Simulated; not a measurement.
Input:

Input:
```yaml
crystal:
  periodic: [false, false, false]
  atoms:
    - {symbol: P, position_ang: [0.00948359, 0.00238386, 0.58802436]}
    - {symbol: H, position_ang: [0.00248746, 1.14714022, -0.19467742]}
    - {symbol: H, position_ang: [0.98620771, -0.59384209, -0.19535914]}
    - {symbol: H, position_ang: [-1.01278220, -0.57521980, -0.14984640]}
basis:
  gaussian:
    orbitals: def2-TZVP
hamiltonian:
  xc: b3lyp
  dispersion: d3bj
relax: {f_tol: 0.002, max_steps: 150}
```

Q: Which total energy does the run end on?

A: -343.17885 Eh (B3LYP-D3(BJ)/def2-TZVP). The basis has 55 functions.
